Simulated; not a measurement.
Molecule: sum formula H$_{6}$Si$_{2}$O, charge 0, multiplicity 1. SMILES: [SiH3]O[SiH3]
Geometry from a B3LYP-D3(BJ)/def2-TZVP optimisation:
```
O
Si 1 1.6366
Si 1 1.6366 2 149.58
H 2 1.4780 1 108.35 3 -179.52
H 3 1.4780 1 108.35 2 -179.52
H 3 1.4817 5 109.63 1 120.17
H 2 1.4817 4 109.63 1 120.17
H 2 1.4818 4 109.62 7 119.64
H 3 1.4818 5 109.62 6 119.64
```
Charge 0, spin multiplicity 1.


Quantity: enthalpy of formation at 298 K (from the atomisation energy, B3LYP-D3(BJ)/def2-TZVP harmonic zero-point and thermal terms from the program, and the atoms' enthalpies of formation in the G2/97 table, which holds older values for B and Si; no spin-orbit terms, and no core term in the frozen-core levels), in kcal/mol. Cores are frozen in the correlated levels unless marked. UHF or UKS for open shells. Spin-orbit coupling is left out. No relativistic terms. The coupled-cluster limit lacks core correlation, which all-electron functionals hold. Basis-set limits of correlation are two-point, X^-3; Hartree-Fock from the larger set.

```
level                            program  enthalpy of formation at 298 K (kcal/mol)
------------------------  --------------  -----------------------------------------
HF/aug-cc-pV(D+d)Z               unnamed                                       96.2
BLYP-D4/def2-TZVPD       unnamed + dftd4                                      -75.2
revPBE-D3(BJ)/def2-TZVPD  unnamed + dftd3                                      -57.6
PBE0/def2-TZVPD                  unnamed                                      -64.9
```

### Question
Predict the CCSD(T)/CBS(aug-cc-pV(T+d)Z,aug-cc-pV(Q+d)Z) result.

### Answer
-88.6 kcal/mol
